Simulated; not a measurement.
# CH₄O₃S: geometry and frequencies at several levels

The task, for CH₄O₃S: geometry and frequencies at several levels.

Method: the levels named in each step.

### Step 1. The starting structure

Bond lengths: C1–S2 1.792 Å, S2–O3 1.431 Å, S2–O4 1.423 Å, S2–O5 1.616 Å, C1–H6 1.080 Å, C1–H7 1.081 Å, C1–H8 1.080 Å, O5–H9 0.958 Å. Angles: C1–S2–O3 110.6°, C1–S2–O4 109.6°, C1–S2–O5 99.9°, O3–S2–O4 119.3°, O3–S2–O5 106.6°, O4–S2–O5 109.1°, S2–C1–H6 108.0°, S2–C1–H7 107.8°, S2–C1–H8 107.0°, H6–C1–H7 111.0°, H6–C1–H8 111.8°, H7–C1–H8 110.9°, S2–O5–H9 108.7°.

Coordinates:

```xyz
9

C    -1.5530   -0.3549   -0.6556
S     0.0186    0.1082    0.0711
O     0.0046   -0.1163    1.4845
O     0.4199    1.3794   -0.4271
O     0.9676   -1.0332   -0.5674
H    -1.8204   -1.3320   -0.2801
H    -2.2844    0.3853   -0.3627
H    -1.4167   -0.3597   -1.7274
H     1.3382   -1.5570    0.1436
```

### Step 2. A rough first relaxation, PBE-D4/def2-SVP

This run stands in another session on the same molecule. It ended at:

```xyz
9

C    -1.5522   -0.3537   -0.6562
S     0.0201    0.1146    0.0800
O    -0.0193   -0.1364    1.5325
O     0.4250    1.4068   -0.4799
O     0.9915   -1.0647   -0.5937
H    -1.8276   -1.3587   -0.2903
H    -2.2918    0.4024   -0.3327
H    -1.4324   -0.3372   -1.7543
H     1.3611   -1.5536    0.1735
```

### Step 3. Relaxation, HF/STO-3G

File input.yaml:

```yaml
crystal:
  periodic: [false, false, false]
  atoms:
    - { symbol: C, position_ang: [-1.55222096, -0.35367202, -0.6561628] }
    - { symbol: S, position_ang: [0.02006906, 0.11462078, 0.0799823] }
    - { symbol: O, position_ang: [-0.01931525, -0.13643673, 1.53252874] }
    - { symbol: O, position_ang: [0.42504762, 1.40684737, -0.47985491] }
    - { symbol: O, position_ang: [0.9914629, -1.06465255, -0.59370034] }
    - { symbol: H, position_ang: [-1.82764254, -1.35872833, -0.29031095] }
    - { symbol: H, position_ang: [-2.29179236, 0.40243725, -0.3327354] }
    - { symbol: H, position_ang: [-1.43243346, -0.33717453, -1.75431025] }
    - { symbol: H, position_ang: [1.36111499, -1.55355124, 0.17345361] }
basis:
  gaussian: { orbitals: STO-3G }
hamiltonian:
  xc: hf
relax:
  f_tol: 0.002
  max_steps: 150
```

On the command line:

```
$ dft run input.yaml --threads 4 --pin off --max-ram 10240MiB --backend cpu --events-out ev --progress --plain --runs-dir out
```

The log of the run:

```text
Warning: RAYON_NUM_THREADS=4 ignored (pool sized by the plan → 4); use --threads N
The last accepted step is kept in <dir> (removed where the run ends without a failure and the disk answers)
Engine: dft, x86_64-unknown-linux-gnu
Functional definition: HF
  exchange = exact_x
  correlation = 0
486 factors; integrals over basis functions are off by at most 8.3e-6 eV
mean field evaluation 1: about -17788.4504 eV, gradient 4.9e1 eV
mean field evaluation 2: about -17788.6062 eV, gradient 4.9e1 eV
mean field evaluation 4: about -17797.3507 eV, gradient 4.5e0 eV
mean field evaluation 8: about -17797.4656 eV, gradient 7.3e-2 eV
mean field -17797.46560465 eV, -654.0447974153 hartree, gradient 1.9e-5 eV, S^2 0.000000; 0 other end points of the search recorded, 0 dependent functions left out
the calculation of the forces begins
reference -17797.46560465 eV, -654.0447974153 hartree; 25, 25 occupied and 8, 8 virtual orbitals, 486 factors
relax step   1: F+E_penalty+E_count = -17797.46560465 eV  Δ(F+E_penalty+E_count) = +0.000e0 eV  max|allowed force component| = 8.165e0 eV/Å  Δτ_max = 0.0000 Å  (30 SCF iters, accepted)
these checks for a lower state are left out or cut short: starts, cluster_reference, orbital_swaps, neighbouring_geometries, increment
486 factors; integrals over basis functions are off by at most 8.8e-6 eV
mean field evaluation 16: about -17798.5037 eV, gradient 2.7e-1 eV
mean field -17798.50400915 eV, -654.0829580768 hartree, gradient 1.8e-5 eV, S^2 0.000000; 0 other end points of the search recorded, 0 dependent functions left out
the calculation of the forces begins
reference -17798.50400915 eV, -654.0829580768 hartree; 25, 25 occupied and 8, 8 virtual orbitals, 486 factors
relax step   2: F+E_penalty+E_count = -17798.50400915 eV  Δ(F+E_penalty+E_count) = -1.038e0 eV  max|allowed force component| = 4.874e0 eV/Å  Δτ_max = 0.0969 Å  (34 SCF iters, accepted)
these checks for a lower state are left out or cut short: starts, cluster_reference, orbital_swaps, neighbouring_geometries, increment
486 factors; integrals over basis functions are off by at most 1.2e-5 eV
mean field -17799.27681158 eV, -654.1113580424 hartree, gradient 2.5e-5 eV, S^2 0.000000; 0 other end points of the search recorded, 0 dependent functions left out
the calculation of the forces begins
reference -17799.27681158 eV, -654.1113580424 hartree; 25, 25 occupied and 8, 8 virtual orbitals, 486 factors
relax step   3: F+E_penalty+E_count = -17799.27681158 eV  Δ(F+E_penalty+E_count) = -7.728e-1 eV  max|allowed force component| = 1.579e0 eV/Å  Δτ_max = 0.1236 Å  (35 SCF iters, accepted)
these checks for a lower state are left out or cut short: starts, cluster_reference, orbital_swaps, neighbouring_geometries, increment
486 factors; integrals over basis functions are off by at most 2.0e-5 eV
mean field evaluation 32: about -17799.5171 eV, gradient 2.5e-1 eV
mean field -17799.51737605 eV, -654.1201986235 hartree, gradient 2.6e-5 eV, S^2 0.000000; 0 other end points of the search recorded, 0 dependent functions left out
the calculation of the forces begins
reference -17799.51737605 eV, -654.1201986235 hartree; 25, 25 occupied and 8, 8 virtual orbitals, 486 factors
relax step   4: F+E_penalty+E_count = -17799.51737605 eV  Δ(F+E_penalty+E_count) = -2.406e-1 eV  max|allowed force component| = 7.142e-1 eV/Å  Δτ_max = 0.2000 Å  (38 SCF iters, accepted)
these checks for a lower state are left out or cut short: starts, cluster_reference, orbital_swaps, neighbouring_geometries, increment
487 factors; integrals over basis functions are off by at most 6.7e-6 eV
mean field -17799.54508887 eV, -654.1212170508 hartree, gradient 9.0e-6 eV, S^2 0.000000; 0 other end points of the search recorded, 0 dependent functions left out
the calculation of the forces begins
reference -17799.54508887 eV, -654.1212170508 hartree; 25, 25 occupied and 8, 8 virtual orbitals, 487 factors
relax step   5: F+E_penalty+E_count = -17799.54508887 eV  Δ(F+E_penalty+E_count) = -2.771e-2 eV  max|allowed force component| = 2.818e-1 eV/Å  Δτ_max = 0.1123 Å  (42 SCF iters, accepted)
these checks for a lower state are left out or cut short: starts, cluster_reference, orbital_swaps, neighbouring_geometries, increment
487 factors; integrals over basis functions are off by at most 6.7e-6 eV
mean field -17799.54762099 eV, -654.1213101047 hartree, gradient 2.1e-5 eV, S^2 0.000000; 0 other end points of the search recorded, 0 dependent functions left out
the calculation of the forces begins
reference -17799.54762099 eV, -654.1213101047 hartree; 25, 25 occupied and 8, 8 virtual orbitals, 487 factors
relax step   6: F+E_penalty+E_count = -17799.54762099 eV  Δ(F+E_penalty+E_count) = -2.532e-3 eV  max|allowed force component| = 1.268e-1 eV/Å  Δτ_max = 0.0279 Å  (32 SCF iters, accepted)
these checks for a lower state are left out or cut short: starts, cluster_reference, orbital_swaps, neighbouring_geometries, increment
487 factors; integrals over basis functions are off by at most 6.5e-6 eV
mean field -17799.54463591 eV, -654.1212004050 hartree, gradient 2.2e-5 eV, S^2 0.000000; 0 other end points of the search recorded, 0 dependent functions left out
the calculation of the forces begins
reference -17799.54463591 eV, -654.1212004050 hartree; 25, 25 occupied and 8, 8 virtual orbitals, 487 factors
relax step   7: F+E_penalty+E_count = -17799.54463591 eV  Δ(F+E_penalty+E_count) = +2.985e-3 eV  max|allowed force component| = 2.826e-1 eV/Å  Δτ_max = 0.0407 Å  (32 SCF iters, rejected (line search))
these checks for a lower state are left out or cut short: starts, cluster_reference, orbital_swaps, neighbouring_geometries, increment
487 factors; integrals over basis functions are off by at most 6.6e-6 eV
mean field evaluation 64: about -17799.5487 eV, gradient 9.3e-6 eV
mean field -17799.54870737 eV, -654.1213500284 hartree, gradient 9.3e-6 eV, S^2 0.000000; 0 other end points of the search recorded, 0 dependent functions left out
the calculation of the forces begins
reference -17799.54870737 eV, -654.1213500284 hartree; 25, 25 occupied and 8, 8 virtual orbitals, 487 factors
relax step   8: F+E_penalty+E_count = -17799.54870737 eV  Δ(F+E_penalty+E_count) = -1.086e-3 eV  max|allowed force component| = 3.237e-2 eV/Å  Δτ_max = 0.0104 Å  (35 SCF iters, accepted)
these checks for a lower state are left out or cut short: starts, cluster_reference, orbital_swaps, neighbouring_geometries, increment
487 factors; integrals over basis functions are off by at most 6.6e-6 eV
mean field -17799.54875128 eV, -654.1213516420 hartree, gradient 1.8e-5 eV, S^2 0.000000; 0 other end points of the search recorded, 0 dependent functions left out
the calculation of the forces begins
reference -17799.54875128 eV, -654.1213516420 hartree; 25, 25 occupied and 8, 8 virtual orbitals, 487 factors
relax step   9: F+E_penalty+E_count = -17799.54875128 eV  Δ(F+E_penalty+E_count) = -4.391e-5 eV  max|allowed force component| = 2.135e-2 eV/Å  Δτ_max = 0.0036 Å  (36 SCF iters, accepted)
these checks for a lower state are left out or cut short: starts, cluster_reference, orbital_swaps, neighbouring_geometries, increment
487 factors; integrals over basis functions are off by at most 6.6e-6 eV
mean field -17799.54876930 eV, -654.1213523044 hartree, gradient 1.9e-5 eV, S^2 0.000000; 0 other end points of the search recorded, 0 dependent functions left out
the calculation of the forces begins
reference -17799.54876930 eV, -654.1213523044 hartree; 25, 25 occupied and 8, 8 virtual orbitals, 487 factors
relax step  10: F+E_penalty+E_count = -17799.54876930 eV  Δ(F+E_penalty+E_count) = -1.803e-5 eV  max|allowed force component| = 4.822e-3 eV/Å  Δτ_max = 0.0013 Å  (36 SCF iters, accepted)
these checks for a lower state are left out or cut short: starts, cluster_reference, orbital_swaps, neighbouring_geometries, increment
487 factors; integrals over basis functions are off by at most 6.6e-6 eV
mean field -17799.54878510 eV, -654.1213528850 hartree, gradient 1.9e-5 eV, S^2 0.000000; 0 other end points of the search recorded, 0 dependent functions left out
the calculation of the forces begins
reference -17799.54878510 eV, -654.1213528850 hartree; 25, 25 occupied and 8, 8 virtual orbitals, 487 factors
relax step  11: F+E_penalty+E_count = -17799.54878510 eV  Δ(F+E_penalty+E_count) = -1.580e-5 eV  max|allowed force component| = 7.130e-3 eV/Å  Δτ_max = 0.0035 Å  (36 SCF iters, accepted)
these checks for a lower state are left out or cut short: starts, cluster_reference, orbital_swaps, neighbouring_geometries, increment
487 factors; integrals over basis functions are off by at most 6.6e-6 eV
mean field -17799.54880778 eV, -654.1213537183 hartree, gradient 1.9e-5 eV, S^2 0.000000; 0 other end points of the search recorded, 0 dependent functions left out
the calculation of the forces begins
reference -17799.54880778 eV, -654.1213537183 hartree; 25, 25 occupied and 8, 8 virtual orbitals, 487 factors
relax step  12: F+E_penalty+E_count = -17799.54880778 eV  Δ(F+E_penalty+E_count) = -2.268e-5 eV  max|allowed force component| = 4.191e-3 eV/Å  Δτ_max = 0.0081 Å  (35 SCF iters, accepted)
these checks for a lower state are left out or cut short: starts, cluster_reference, orbital_swaps, neighbouring_geometries, increment
487 factors; integrals over basis functions are off by at most 6.6e-6 eV
mean field evaluation 96: about -17799.5485 eV, gradient 2.5e-1 eV
mean field -17799.54883611 eV, -654.1213547596 hartree, gradient 1.9e-5 eV, S^2 0.000000; 0 other end points of the search recorded, 0 dependent functions left out
the calculation of the forces begins
reference -17799.54883611 eV, -654.1213547596 hartree; 25, 25 occupied and 8, 8 virtual orbitals, 487 factors
relax step  13: F+E_penalty+E_count = -17799.54883611 eV  Δ(F+E_penalty+E_count) = -2.833e-5 eV  max|allowed force component| = 9.227e-3 eV/Å  Δτ_max = 0.0184 Å  (35 SCF iters, accepted)
these checks for a lower state are left out or cut short: starts, cluster_reference, orbital_swaps, neighbouring_geometries, increment
487 factors; integrals over basis functions are off by at most 6.6e-6 eV
mean field -17799.54884133 eV, -654.1213549514 hartree, gradient 1.9e-5 eV, S^2 0.000000; 0 other end points of the search recorded, 0 dependent functions left out
the calculation of the forces begins
reference -17799.54884133 eV, -654.1213549514 hartree; 25, 25 occupied and 8, 8 virtual orbitals, 487 factors
relax step  14: F+E_penalty+E_count = -17799.54884133 eV  Δ(F+E_penalty+E_count) = -5.218e-6 eV  max|allowed force component| = 4.900e-3 eV/Å  Δτ_max = 0.0031 Å  (36 SCF iters, accepted)
these checks for a lower state are left out or cut short: starts, cluster_reference, orbital_swaps, neighbouring_geometries, increment
487 factors; integrals over basis functions are off by at most 6.6e-6 eV
mean field -17799.54884341 eV, -654.1213550277 hartree, gradient 1.9e-5 eV, S^2 0.000000; 0 other end points of the search recorded, 0 dependent functions left out
the calculation of the forces begins
reference -17799.54884341 eV, -654.1213550277 hartree; 25, 25 occupied and 8, 8 virtual orbitals, 487 factors
relax step  15: F+E_penalty+E_count = -17799.54884341 eV  Δ(F+E_penalty+E_count) = -2.077e-6 eV  max|allowed force component| = 1.611e-3 eV/Å  Δτ_max = 0.0014 Å  (35 SCF iters, accepted)
487 factors; integrals over basis functions are off by at most 6.6e-6 eV
mean field evaluation 128: about -17799.5590 eV, gradient 3.7e-1 eV
mean field evaluation 160: about -17787.3878 eV, gradient 1.6e1 eV
mean field -17799.54884341 eV, -654.1213550277 hartree, gradient 1.9e-5 eV, S^2 0.000000; 2 other end points of the search recorded, 0 dependent functions left out
the calculation of the forces begins
reference -17799.54884341 eV, -654.1213550277 hartree; 25, 25 occupied and 8, 8 virtual orbitals, 487 factors
Total energy: -17799.54884341 eV, -654.1213550277 hartree
Atom 0 at    -1.568034    -0.359510    -0.668291 Å, force     0.001001     0.000939     0.000647 eV/Å
Atom 1 at     0.013353     0.159673     0.069337 Å, force    -0.001526     0.000118     0.000732 eV/Å
Atom 2 at     0.075075    -0.454822     1.745901 Å, force     0.000220    -0.000057    -0.000562 eV/Å
Atom 3 at     0.513449     1.733331    -0.711672 Å, force    -0.000122    -0.000535    -0.000270 eV/Å
Atom 4 at     1.013816    -1.050569    -0.581008 Å, force     0.001611    -0.001111     0.000495 eV/Å
Atom 5 at    -1.851812    -1.327674    -0.266916 Å, force    -0.000049    -0.001256     0.000803 eV/Å
Atom 6 at    -2.316656     0.383039    -0.411292 Å, force    -0.001483     0.001167     0.000189 eV/Å
Atom 7 at    -1.456123    -0.413266    -1.746917 Å, force     0.000577     0.000243    -0.001281 eV/Å
Atom 8 at     1.251222    -1.550512     0.249749 Å, force    -0.000228     0.000492    -0.000752 eV/Å
Dipole moment:    -0.408325    -0.478638    -0.183001 e Å
```

It took 3 s on 4 threads of Intel Xeon 6975P-C (Granite Rapids), shared host; peak memory 0.12 GiB.

Step by step:

| step | energy from step 1 (eV) | largest force component (eV/Å) |
| --- | --- | --- |
| 1 | 0.0000 | 8.1646 |
| 2 | -1.0384 | 4.8735 |
| 3 | -1.8112 | 1.5795 |
| 4 | -2.0518 | 0.7142 |
| 5 | -2.0795 | 0.2818 |
| 6 | -2.0820 | 0.1268 |
| 7 | -2.0790 | 0.2826 |
| 8 | -2.0831 | 0.0324 |
| 9 | -2.0831 | 0.0214 |
| 10 | -2.0832 | 0.0048 |
| 11 | -2.0832 | 0.0071 |
| 12 | -2.0832 | 0.0042 |
| 13 | -2.0832 | 0.0092 |
| 14 | -2.0832 | 0.0049 |
| 15 | -2.0832 | 0.0016 |

Step 1 is the start. Step 7 was tried and not accepted.

Before: Bond lengths: C1–S2 1.798 Å, S2–O3 1.475 Å, S2–O4 1.465 Å, S2–O5 1.670 Å, C1–H6 1.104 Å, C1–H7 1.106 Å, C1–H8 1.105 Å, O5–H9 0.982 Å. Angles: C1–S2–O3 109.6°, C1–S2–O4 108.4°, C1–S2–O5 99.2°, O3–S2–O4 122.3°, O3–S2–O5 107.0°, O4–S2–O5 107.9°, S2–C1–H6 108.6°, S2–C1–H7 106.7°, S2–C1–H8 108.0°, H6–C1–H7 111.0°, H6–C1–H8 111.7°, H7–C1–H8 110.7°, S2–O5–H9 104.8°.

After: Bond lengths: C1–S2 1.821 Å, S2–O3 1.787 Å, S2–O4 1.827 Å, S2–O5 1.700 Å, C1–H6 1.086 Å, C1–H7 1.085 Å, C1–H8 1.086 Å, O5–H9 0.998 Å. Angles: C1–S2–O3 108.2°, C1–S2–O4 108.1°, C1–S2–O5 98.8°, O3–S2–O4 133.5°, O3–S2–O5 95.4°, O4–S2–O5 106.8°, S2–C1–H6 109.4°, S2–C1–H7 107.9°, S2–C1–H8 109.1°, H6–C1–H7 110.0°, H6–C1–H8 110.5°, H7–C1–H8 109.9°, S2–O5–H9 100.3°.

### Step 4. Frequencies, HF/STO-3G

File input.yaml:

```yaml
crystal:
  periodic: [false, false, false]
  atoms:
    - { symbol: C, position_ang: [-1.5680343, -0.35950965, -0.66829143] }
    - { symbol: S, position_ang: [0.01335326, 0.15967253, 0.06933716] }
    - { symbol: O, position_ang: [0.07507453, -0.45482177, 1.74590082] }
    - { symbol: O, position_ang: [0.51344876, 1.73333145, -0.71167212] }
    - { symbol: O, position_ang: [1.01381609, -1.05056936, -0.58100848] }
    - { symbol: H, position_ang: [-1.85181173, -1.32767404, -0.26691603] }
    - { symbol: H, position_ang: [-2.31665578, 0.38303921, -0.41129185] }
    - { symbol: H, position_ang: [-1.45612307, -0.41326635, -1.74691689] }
    - { symbol: H, position_ang: [1.25122223, -1.55051202, 0.24974881] }
basis:
  gaussian: { orbitals: STO-3G }
hamiltonian:
  xc: hf
phonons: {}
```

On the command line:

```
$ dft run input.yaml --threads 4 --pin off --max-ram 10240MiB --backend cpu --events-out ev --progress --plain --runs-dir out
```

The log of the run, cut to the lines that bear on the results:

```text
Warning: RAYON_NUM_THREADS=4 ignored (pool sized by the plan → 4); use --threads N
[...]
[... 1 set-up line as earlier in the session ...]
[...]
479 factors; integrals over basis functions are off by at most 9.8e-6 eV
[...]
mean field -17799.54881512 eV, -654.1213539883 hartree, gradient 1.6e-5 eV, S^2 0.000000; 1 other end points of the search recorded, 0 dependent functions left out
[...]
reference -17799.54881512 eV, -654.1213539883 hartree; 25, 25 occupied and 8, 8 virtual orbitals, 479 factors
[...]
Atom 6 at    -2.316656     0.383039    -0.411292 Å, force    -0.001497     0.001154     0.000177 eV/Å
Atom 7 at    -1.456123    -0.413266    -1.746917 Å, force     0.000577     0.000247    -0.001278 eV/Å
Atom 8 at     1.251222    -1.550512     0.249749 Å, force    -0.000218     0.000480    -0.000757 eV/Å
Dipole moment:    -0.408326    -0.478638    -0.183001 e Å
Vibrations: 82.59 144.98 195.65 204.24 226.33 312.49 422.14 448.69 535.70 888.04 971.90 1160.00 1173.42 1541.54 1646.02 1768.53 1770.51 3573.47 3771.07 3772.90 4161.10 cm⁻¹, zero-point energy 1.783594 eV
```

Wall time 5.8 s (4 threads of Intel Xeon 6975P-C (Granite Rapids), shared host); peak memory 0.093 GiB.

Harmonic frequencies (cm⁻¹; negative: imaginary): 83, 145, 196, 204, 226, 312, 422, 449, 536, 888, 972, 1160, 1173, 1542, 1646, 1769, 1771, 3573, 3771, 3773, 4161.

(Continued in part 2 of 3.)
